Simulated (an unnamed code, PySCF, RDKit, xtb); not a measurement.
# BPH6: a search for the lowest isomer

Given the formula BPH6 and nothing else, which arrangement of the atoms is the most stable in the gas at 298.15 K, and what are its properties?

The funnel: GFN2-xTB relaxations, single points with a density functional, relaxations at B3LYP-D4/def2-TZVP, harmonic vibrations, and a last energy at a higher level. All values are calculated.

3 further runs of the same task are left out: 3 set aside as unsound or not needed.

### Step 1. Candidates

A program enumerates the bonding patterns with one Lewis structure each (two rings at most, one unusual centre or charged pair), with their diastereomers. O–O, O–halogen and N–halogen bonds and N–N–N chains are not drawn. That gives 1 candidate.

| label | SMILES | spin |
| --- | --- | --- |
| c300 | [BH3-][P@H3+] | singlet |

Candidates are built by distance geometry, with a force field where one applies, in up to four conformers (letters a to d). 9 starts with atoms placed at random are added, to find patterns that the rules miss.

### Step 2. First filter: tight binding

All 10 starts are relaxed the same way. One of them, c876 (atoms placed at random), in full:

The input, start.xyz:

```xyz
8
c876
B     -0.410060    -0.590610     1.729710
P     -0.414850     0.604800    -0.746510
H     -1.416770     0.823400     0.838640
H      0.593030     0.430100     0.886390
H     -1.218510    -0.518760    -1.052950
H     -1.537950     0.777650    -1.550210
H     -2.293960     0.033290    -0.537870
H     -0.089360     1.392190     0.084420
```

On the command line:

```bash
$ xtb start.xyz --gfn 2 --opt
```

Log, shortened:

```text
* xtb version 6.7.1
[...]
          :  # basis functions                  20          :
[...]
          :  # electrons                        14          :
[...]
          :  Hamiltonian                  GFN2-xTB          :
[...]
          :  net charge                          0          :
          :  unpaired electrons                  0          :
[...]
   *** convergence criteria satisfied after 27 iterations ***
[...]
   *** GEOMETRY OPTIMIZATION CONVERGED AFTER 32 ITERATIONS ***
[...]
   *** convergence criteria satisfied after 3 iterations ***
[...]
         ::                     SUMMARY                     ::
         :::::::::::::::::::::::::::::::::::::::::::::::::::::
         :: total energy              -6.748882583618 Eh    ::
         :: gradient norm              0.000352560680 Eh/a0 ::
         :: HOMO-LUMO gap              3.022501887314 eV    ::
         ::.................................................::
         :: SCC energy                -6.835190710573 Eh    ::
         :: -> isotropic ES            0.020436993210 Eh    ::
         :: -> anisotropic ES          0.008232190393 Eh    ::
         :: -> anisotropic XC          0.010060244750 Eh    ::
         :: -> dispersion             -0.002869482011 Eh    ::
         :: repulsion energy           0.086308126955 Eh    ::
         :: add. restraining           0.000000000000 Eh    ::
         :: total charge               0.000000000000 e     ::
         :::::::::::::::::::::::::::::::::::::::::::::::::::::
[...]
         7        2.0000           -0.3823548             -10.4044 (HOMO)
         8                         -0.2712799              -7.3819 (LUMO)
[...]
     #   Z          covCN         q      C6AA      α(0)
     1   5          2.835     0.251    17.537     6.994
     2  15          2.911    -0.214   170.201    23.441
     3   1          0.939    -0.090     5.204     3.567
     4   1          0.939    -0.092     5.292     3.596
     5   1          0.767     0.026     2.716     2.596
     6   1          0.977     0.041     2.434     2.438
     7   1          0.767     0.001     3.140     2.792
     8   1          0.978     0.077     2.000     2.210
[...]
     #   Z sym  total        # sym  WBO       # sym  WBO       # sym  WBO
 ---------------------------------------------------------------------------
     1   5      3.247 --     2      1.221     4      0.972     3      0.971
     2  15      3.206 --     1      1.221     6      0.939     8      0.930
     3   1      0.992 --     1      0.971
     4   1      0.991 --     1      0.972
     5   1      0.999 --     7      0.953
     6   1      0.998 --     2      0.939
     7   1      1.000 --     5      0.953
     8   1      0.994 --     2      0.930
 ---------------------------------------------------------------------------
[...]
molecular dipole:
                 x           y           z       tot (Debye)
 q only:       -0.037       0.138      -0.009
   full:       -0.042       0.336       0.181       0.975
molecular quadrupole (traceless):
[...]
          | TOTAL ENERGY               -6.748882583618 Eh   |
          | GRADIENT NORM               0.000352560680 Eh/α |
          | HOMO-LUMO GAP               3.022501887314 eV   |
           -------------------------------------------------
[...]
```

### Step 3. What the search left

10 of the 10 relaxations converged; 7 ended on a minimum already found. 3 distinct structures remain:

| label | start | SMILES after | spin | energy (kcal/mol) | note |
| --- | --- | --- | --- | --- | --- |
| c734 | random and drawn | [BH3-][P@H3+] | singlet | 0.0 |  |
| c469 | random | B.P | singlet | 14.8 | loosely bound |
| c876 | random | BP.[H][H] | singlet | 30.5 | fell apart |

### Step 4. Single points on the low minima

A choice of the minima (the low ones first, few conformers of a pattern, up to a cap) and the lowest that fell apart get a single point at r2SCAN-D4/def2-SVP on the tight-binding geometry, and one at HF/STO-3G for comparison. The lowest singlets are also tried as triplets at the same geometry (label ending in t). The first, c734:

The input, input.yaml:

```yaml
crystal:
  periodic: [false, false, false]
  atoms:
    - {symbol: B, position_ang: [-0.576888, 1.422063, 0.982626]}
    - {symbol: P, position_ang: [-0.890724, -0.116158, -0.098045]}
    - {symbol: H, position_ang: [-1.625128, 1.644367, 1.503251]}
    - {symbol: H, position_ang: [-1.319989, -1.304566, 0.472951]}
    - {symbol: H, position_ang: [0.130039, -0.671483, -0.854815]}
    - {symbol: H, position_ang: [-1.834576, -0.086537, -1.113583]}
    - {symbol: H, position_ang: [0.276175, 1.088609, 1.744331]}
    - {symbol: H, position_ang: [-0.233540, 2.266375, 0.215635]}
basis:
  gaussian: {orbitals: def2-SVP}
total_charge: 0
hamiltonian: {xc: r2scan, dispersion: d4}
scf: {lower_state_search: "off"}
```

On the command line:

```bash
$ dft run input.yaml --threads 2 --pin off --max-ram 4350MiB --events-out events.jsonl --progress --plain --runs-dir runs
```

Log:

```text
Warning: RAYON_NUM_THREADS=2 ignored (pool sized by the plan → 2); use --threads N
Functional definition: r2SCAN
  name "r2SCAN"
  parameter k0 = 0.174
  parameter k1 = 0.065
  parameter a1 = 4.9479
  exchange = r2scan_x(k0 = k0, k1 = k1, a1 = a1)
  correlation = r2scan_c
these checks for a lower state are left out or cut short: stability, starts, cluster_reference, orbital_swaps, neighbouring_geometries, increment
709 factors; their error is unknown
mean field evaluation 1: about -10053.4993 eV, gradient 3.2e1 eV
mean field evaluation 2: about -10051.7273 eV, gradient 3.8e1 eV
mean field evaluation 4: about -10057.3194 eV, gradient 1.1e0 eV
mean field evaluation 8: about -10057.3127 eV, gradient 8.0e-3 eV
mean field -10057.31273708 eV, -369.5994259964 hartree, gradient 9.2e-7 eV, S^2 0.000000; 0 other end points of the search recorded, 0 dependent functions left out
reference -10057.31274634 eV, -369.5994263367 hartree; 13, 13 occupied and 49, 49 virtual orbitals, 709 factors
Total energy: -10057.33842195 eV, -369.6003698979 hartree
Checks for a lower state left out: stability, starts, cluster_reference, orbital_swaps, neighbouring_geometries, increment
```

Run time: 0.81 s. Hardware: 2 threads of Arm Neoverse V1, shared host.

Relative energies in kcal/mol, each column from its lowest structure that stays in one piece:

| label | SMILES | spin | GFN2-xTB | HF/STO-3G | r2SCAN-D4/def2-SVP |
| --- | --- | --- | --- | --- | --- |
| c734 | [BH3-][P@H3+] | singlet | 0.0 | 0.0 | 0.0 |
| c876 | BP.[H][H] | singlet | 30.5 | 32.0 | 25.1 |
| c469 | B.P | singlet | 14.8 | 28.4 | 27.2 |
| c469t | B.P | triplet | – | – | 131.6 |
| c734t | [BH3-][P@H3+] | triplet | – | – | 177.3 |

### Step 5. Relaxing the best candidates

3 candidates are relaxed at B3LYP-D4/def2-TZVP (chosen among the lowest in one piece, with other spins of them). The first, c734:

Changes to input.yaml since step 4:

```diff
@@ -12,5 +12,5 @@
 basis:
-  gaussian: {orbitals: def2-SVP}
-total_charge: 0
-hamiltonian: {xc: r2scan, dispersion: d4}
-scf: {lower_state_search: "off"}
+  gaussian: {orbitals: def2-TZVP}
+hamiltonian: {xc: {name: B3LYP}, dispersion: d4}
+scf: {lower_state_search: off}
+relax: {f_tol: 0.003}
```

On the command line:

```bash
$ dft run input.yaml --threads 2 --pin off --max-ram 4350MiB --events-out events.jsonl --progress --plain --runs-dir runs
```

Log, shortened:

```text
Warning: RAYON_NUM_THREADS=2 ignored (pool sized by the plan → 2); use --threads N
[...]
Functional definition: B3LYP
  name "B3LYP"
[...]
715 factors; their error is unknown
[...]
mean field -10063.70586574 eV, -369.8343691410 hartree, gradient 1.7e-6 eV, S^2 0.000000; 0 other end points of the search recorded, 0 dependent functions left out
[...]
reference -10063.70612571 eV, -369.8343786947 hartree; 13, 13 occupied and 91, 91 virtual orbitals, 715 factors
relax step   1: F+E_penalty+E_count = -10063.88406284 eV  Δ(F+E_penalty+E_count) = +0.000e0 eV  max|allowed force component| = 5.496e-1 eV/Å  Δτ_max = 0.0000 Å  (14 SCF iters, accepted)
[...]
relax step   5: F+E_penalty+E_count = -10063.93769746 eV  Δ(F+E_penalty+E_count) = -2.798e-5 eV  max|allowed force component| = 1.673e-2 eV/Å  Δτ_max = 0.0024 Å  (12 SCF iters, accepted)
[...]
Total energy: -10063.93796734 eV, -369.8428987174 hartree
Atom 0 at    -0.577064     1.422541     0.982896 Å, force    -0.000257    -0.000346     0.000460 eV/Å
Atom 1 at    -0.895355    -0.135921    -0.111231 Å, force     0.000058     0.000025    -0.000730 eV/Å
Atom 2 at    -1.646450     1.634571     1.497462 Å, force    -0.000114     0.000208     0.000324 eV/Å
Atom 3 at    -1.325515    -1.313411     0.526664 Å, force     0.000203     0.000568     0.000114 eV/Å
Atom 4 at     0.180293    -0.648480    -0.858673 Å, force    -0.000035     0.000062     0.000049 eV/Å
Atom 5 at    -1.867411    -0.043981    -1.123677 Å, force     0.000045    -0.000060     0.000045 eV/Å
Atom 6 at     0.284030     1.065233     1.747198 Å, force     0.000075     0.000042     0.000206 eV/Å
Atom 7 at    -0.227159     2.262119     0.191711 Å, force     0.000025    -0.000498    -0.000468 eV/Å
Dipole moment:    -0.137846    -0.674965    -0.473865 e Å
Checks for a lower state left out: stability, starts, cluster_reference, orbital_swaps, neighbouring_geometries, increment
```

Wall time 5.7 s (2 threads of Arm Neoverse V1, shared host).

Energy change by step (eV): 0.0000, -0.0506, -0.0533, -0.0536, -0.0536, -0.0536.

After the run. Bond lengths: B1–P2 1.931 Å, B1–H3 1.206 Å, P2–H4 1.407 Å, P2–H5 1.407 Å, P2–H6 1.407 Å, B1–H7 1.206 Å, B1–H8 1.206 Å. Some angles: B1–P2–H4 118.0°, B1–P2–H5 118.0°, B1–P2–H6 118.0°, P2–B1–H3 103.7°, P2–B1–H7 103.8°, P2–B1–H8 103.8°, H4–P2–H5 99.8°, H4–P2–H6 99.8°, H5–P2–H6 99.8°, H3–B1–H7 114.5°.

### Step 6. After refinement

| label | spin | r2SCAN-D4/def2-SVP (kcal/mol) | B3LYP-D4/def2-TZVP, relaxed (kcal/mol) | time | note |
| --- | --- | --- | --- | --- | --- |
| c734 | singlet | 0.0 | 0.0 | 5.7 s |  |
| c469 | singlet | 27.2 | 22.0 | 9.3 s | fell apart (B.P) |
| c469t | triplet | 131.6 | 87.2 | 1.7 min | fell apart ([BH4].[PH2] ‡) |

‡ marks the bonded skeleton alone, with all bonds drawn single: no Lewis structure was assigned that passes a check against the bond lengths.

c734: Bond lengths: B1–P2 1.931 Å, B1–H3 1.206 Å, P2–H4 1.407 Å, P2–H5 1.407 Å, P2–H6 1.407 Å, B1–H7 1.206 Å, B1–H8 1.206 Å. Some angles: B1–P2–H4 118.0°, B1–P2–H5 118.0°, B1–P2–H6 118.0°, P2–B1–H3 103.7°, P2–B1–H7 103.8°, P2–B1–H8 103.8°, H4–P2–H5 99.8°, H4–P2–H6 99.8°, H5–P2–H6 99.8°, H3–B1–H7 114.5°.

c469: Bond lengths: B1–H3 1.190 Å, B1–H4 1.189 Å, P2–H5 1.433 Å, B1–H6 1.192 Å, P2–H7 1.416 Å, P2–H8 1.416 Å. Angles: H3–B1–H4 120.0°, H3–B1–H6 119.7°, H4–B1–H6 119.6°, H5–P2–H7 94.3°, H5–P2–H8 94.8°, H7–P2–H8 93.9°.

c469t: Bond lengths: B1–H3 1.183 Å, B1–H4 1.280 Å, B1–H5 1.288 Å, B1–H6 1.184 Å, P2–H7 1.425 Å, P2–H8 1.420 Å. Angles: H3–B1–H4 113.6°, H3–B1–H5 113.0°, H3–B1–H6 128.2°, H4–B1–H5 49.9°, H4–B1–H6 113.6°, H5–B1–H6 113.0°, H7–P2–H8 92.9°.

### Step 7. Harmonic analysis of the finalists

The lowest few in one piece go on as finalists (c469, c469t drop out). Harmonic vibrations at B3LYP-D4/def2-TZVP test each finalist and give the zero-point energy and the thermal terms. The first, c734:

The input, input.yaml:

```yaml
crystal:
  periodic: [false, false, false]
  atoms:
    - {symbol: B, position_ang: [-0.577064, 1.422541, 0.982896]}
    - {symbol: P, position_ang: [-0.895355, -0.135921, -0.111231]}
    - {symbol: H, position_ang: [-1.646450, 1.634571, 1.497462]}
    - {symbol: H, position_ang: [-1.325515, -1.313411, 0.526664]}
    - {symbol: H, position_ang: [0.180293, -0.648480, -0.858673]}
    - {symbol: H, position_ang: [-1.867411, -0.043981, -1.123677]}
    - {symbol: H, position_ang: [0.284030, 1.065233, 1.747198]}
    - {symbol: H, position_ang: [-0.227159, 2.262119, 0.191711]}
basis:
  gaussian: {orbitals: def2-TZVP}
hamiltonian: {xc: {name: B3LYP}, dispersion: d4}
scf: {lower_state_search: "off"}
phonons: {}
```

On the command line:

```bash
$ dft run input.yaml --threads 2 --pin off --max-ram 4350MiB --events-out events.jsonl --progress --plain --runs-dir runs
```

Log, shortened:

```text
Warning: RAYON_NUM_THREADS=2 ignored (pool sized by the plan → 2); use --threads N
[... 2 set-up lines as earlier in the session ...]
[...]
715 factors; their error is unknown
[...]
mean field -10063.75956484 eV, -369.8363425466 hartree, gradient 9.4e-7 eV, S^2 0.000000; 0 other end points of the search recorded, 0 dependent functions left out
[...]
reference -10063.75982562 eV, -369.8363521301 hartree; 13, 13 occupied and 91, 91 virtual orbitals, 715 factors
[...]
715 factors; their error is unknown
mean field -10063.75946362 eV, -369.8363388269 hartree, gradient 2.0e-6 eV, S^2 0.000000; 0 other end points of the search recorded, 0 dependent functions left out
[...]
reference -10063.75972440 eV, -369.8363484103 hartree; 13, 13 occupied and 91, 91 virtual orbitals, 715 factors
[...]
715 factors; their error is unknown
[...]
Atom 1 at    -0.895355    -0.135921    -0.111231 Å, force     0.000085     0.000042    -0.000748 eV/Å
Atom 2 at    -1.646450     1.634571     1.497462 Å, force    -0.000124     0.000206     0.000309 eV/Å
Atom 3 at    -1.325515    -1.313411     0.526664 Å, force     0.000208     0.000564     0.000141 eV/Å
Atom 4 at     0.180293    -0.648480    -0.858673 Å, force    -0.000065     0.000054     0.000044 eV/Å
Atom 5 at    -1.867411    -0.043981    -1.123677 Å, force     0.000053    -0.000057     0.000034 eV/Å
Atom 6 at     0.284030     1.065233     1.747198 Å, force     0.000089     0.000051     0.000187 eV/Å
Atom 7 at    -0.227159     2.262119     0.191711 Å, force     0.000038    -0.000498    -0.000453 eV/Å
Dipole moment:    -0.137847    -0.674966    -0.473864 e Å
Vibrations: 240.23 384.96 385.12 533.97 840.30 840.33 1028.64 1101.96 1131.63 1131.68 1155.32 1155.35 2456.38 2461.17 2468.37 2468.40 2532.97 2533.02 cm⁻¹, zero-point energy 1.540490 eV
Checks for a lower state left out: stability, starts, cluster_reference, orbital_swaps, neighbouring_geometries, increment
```

It took 39 s on 2 threads of Arm Neoverse V1, shared host.

### Step 8. Zero-point energy and free-energy terms

At 298.15 K and 1 atm, ideal gas, rigid rotor and harmonic oscillator:

| label | SMILES | spin | point group | lowest mode (cm⁻¹) | zero-point (kcal/mol) | G − E (kcal/mol) |
| --- | --- | --- | --- | --- | --- | --- |
| c734 | [BH3-][P@H3+] | singlet | C3v | 240 | 35.5 | 20.5 |

### Step 9. Energies at the top level

Single points at CCSD(T)/def2-TZVPP on the refined geometries decide the order.

c734, CCSD(T)/def2-TZVPP:

Changes to input.yaml since step 7:

```diff
@@ -12,5 +12,6 @@
 basis:
-  gaussian: {orbitals: def2-TZVP}
-hamiltonian: {xc: {name: B3LYP}, dispersion: d4}
-scf: {lower_state_search: "off"}
-phonons: {}
+  gaussian:
+    orbitals: def2-TZVPP
+correlation:
+  method: ccsd_t
+  frozen_orbitals: {H: 0, P: 5, B: 1}
```

On the command line:

```bash
$ dft run input.yaml --threads 2 --pin off --max-ram 4350MiB --events-out events.jsonl --progress --plain --runs-dir runs
```

Log, shortened:

```text
Warning: RAYON_NUM_THREADS=2 ignored (pool sized by the plan → 2); use --threads N
Functional definition: HF
  name "HF"
[...]
877 factors; integrals over basis functions are off by at most 1.0e-3 eV
[...]
mean field -10038.36578746 eV, -368.9031384403 hartree, gradient 2.2e-6 eV, S^2 0.000000; 0 other end points of the search recorded, 0 dependent functions left out
6 core orbitals not correlated: weight in the atoms' cores, before any rotation towards them, 1.000 or more for the frozen orbitals, at most 0.000 for the correlated occupied ones
reference -10038.36578746 eV, -368.9031384403 hartree; 7, 7 occupied and 144, 144 virtual orbitals, 877 factors
second order -8.35501251 eV of doubles, -0.00000000 eV of singles
cycle   1  -9.21123485 eV  change   -8.6e-1 eV  update   6.9e-2
[...]
cycle   8  -9.53826343 eV  change   -2.9e-6 eV  update   1.3e-5
perturbative correction -0.33058868 eV, -0.0121489100 hartree
Total energy: -10048.23463957 eV, -369.2658120660 hartree
```

Run time: 9.9 s. Hardware: 2 threads of Arm Neoverse V1, shared host; peak memory 1 GiB.

### Step 10. Free energies and the winner

Energies in kcal/mol from c734; G adds the thermal terms to the CCSD(T)/def2-TZVPP energy. The columns left of the relaxed level are at the tight-binding geometries.

| label | SMILES | spin | GFN2-xTB | HF/STO-3G | r2SCAN-D4/def2-SVP | B3LYP-D4/def2-TZVP | HF/def2-TZVPP | MP2/def2-TZVPP | CCSD(T)/def2-TZVPP | G | share at equilibrium | T1 |
| --- | --- | --- | --- | --- | --- | --- | --- | --- | --- | --- | --- | --- |
| c734 | [BH3-][P@H3+] | singlet | 0.0 | 0.0 | 0.0 | 0.0 | 0.0 | 0.0 | 0.0 | 0.0 | 100.0 % | 0.012 |

Lowest found: c734, `[BH3-][P@H3+]`, a singlet of point group C3v. Bond lengths: B1–P2 1.931 Å, B1–H3 1.206 Å, P2–H4 1.407 Å, P2–H5 1.407 Å, P2–H6 1.407 Å, B1–H7 1.206 Å, B1–H8 1.206 Å. Some angles: B1–P2–H4 118.0°, B1–P2–H5 118.0°, B1–P2–H6 118.0°, P2–B1–H3 103.7°, P2–B1–H7 103.8°, P2–B1–H8 103.8°, H4–P2–H5 99.8°, H4–P2–H6 99.8°, H5–P2–H6 99.8°, H3–B1–H7 114.5°.

```xyz
8

B    -0.5771    1.4225    0.9829
P    -0.8954   -0.1359   -0.1112
H    -1.6464    1.6346    1.4975
H    -1.3255   -1.3134    0.5267
H     0.1803   -0.6485   -0.8587
H    -1.8674   -0.0440   -1.1237
H     0.2840    1.0652    1.7472
H    -0.2272    2.2621    0.1917
```

### Step 11. Density, orbitals and dipole (PBE0/def2-TZVPD)

Changes to input.yaml since step 9:

```diff
@@ -13,5 +13,6 @@
   gaussian:
-    orbitals: def2-TZVPP
-correlation:
-  method: ccsd_t
-  frozen_orbitals: {H: 0, P: 5, B: 1}
+    orbitals: def2-TZVPD
+total_charge: 0
+hamiltonian:
+  xc: pbe0
+output: {forces: true, orbitals: {seedname: orbitals}}
```

On the command line:

```bash
$ dft run input.yaml --threads 2 --pin off --max-ram 4350MiB --events-out events.jsonl --progress --plain --runs-dir runs
```

Log, shortened:

```text
Warning: RAYON_NUM_THREADS=2 ignored (pool sized by the plan → 2); use --threads N
Functional definition: PBE0
  name "PBE0"
[...]
763 factors; their error is unknown
[...]
mean field -10058.13524253 eV, -369.6296525139 hartree, gradient 3.3e-5 eV, S^2 0.000000; 0 other end points of the search recorded, 0 dependent functions left out
[...]
reference -10058.13527773 eV, -369.6296538077 hartree; 13, 13 occupied and 121, 121 virtual orbitals, 763 factors
Total energy: -10058.13527773 eV, -369.6296538077 hartree
Atom 0 at    -0.577064     1.422541     0.982896 Å, force    -0.037983    -0.185109    -0.129270 eV/Å
Atom 1 at    -0.895355    -0.135921    -0.111231 Å, force     0.048060     0.234957     0.164242 eV/Å
Atom 2 at    -1.646450     1.634571     1.497462 Å, force    -0.075895     0.002692     0.027143 eV/Å
Atom 3 at    -1.325515    -1.313411     0.526664 Å, force    -0.013393    -0.038860     0.015296 eV/Å
Atom 4 at     0.180293    -0.648480    -0.858673 Å, force     0.030402    -0.019921    -0.025320 eV/Å
Atom 5 at    -1.867411    -0.043981    -1.123677 Å, force    -0.029418    -0.002337    -0.033090 eV/Å
Atom 6 at     0.284030     1.065233     1.747198 Å, force     0.056654    -0.036488     0.044153 eV/Å
Atom 7 at    -0.227159     2.262119     0.191711 Å, force     0.021572     0.045066    -0.063154 eV/Å
Dipole moment:    -0.136923    -0.670426    -0.470675 e Å
```

Wall time 1.8 s (2 threads of Arm Neoverse V1, shared host).

(Part 1 of 2 ends here.)
